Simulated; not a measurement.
How the smallest direct gap on the k points sampled of zinc-blende CdSe moves with the method

No measured value is used here.

```tsv
level (code)	value (eV)	cell (Å³/atom)
LDA+SOC	0.24	27.71
BLYP	0.28	31.52
revPBE	0.56	30.66
PBE-D3(BJ)	0.58	28.53
r²SCAN+rVV10	1.02	28.39
dielectric-dependent PBEsol hybrid	1.18	28.12
HSE06-D3(BJ)	1.58	27.71
r²SCANh	1.56	28.70
Hartree–Fock	7.19	31.26
```

Computed values are for a static lattice. Levels without +SOC have no spin–orbit coupling; where heavier elements are present it shifts gaps, mostly down, and can invert bands.  The dielectric-dependent PBEsol hybrid took an exact-exchange fraction of 0.121 (1/ε∞ as computed). BLYP, revPBE, Hartree–Fock: the cell is over a tenth larger than the published one: the level's own overestimate, as the structure is zinc blende in every row. Values are at the level's own relaxed cell; LDA+SOC at a fixed cell, not relaxed at this level and not confirmed as the measured one; dielectric-dependent PBEsol hybrid at the PBEsol cell. Cutoffs and k meshes differ between the levels. The program's density-functional and Hartree–Fock values are scalar-relativistic unless marked +SOC, with PAW data made under PBE.

The program is an electronic-structure code.
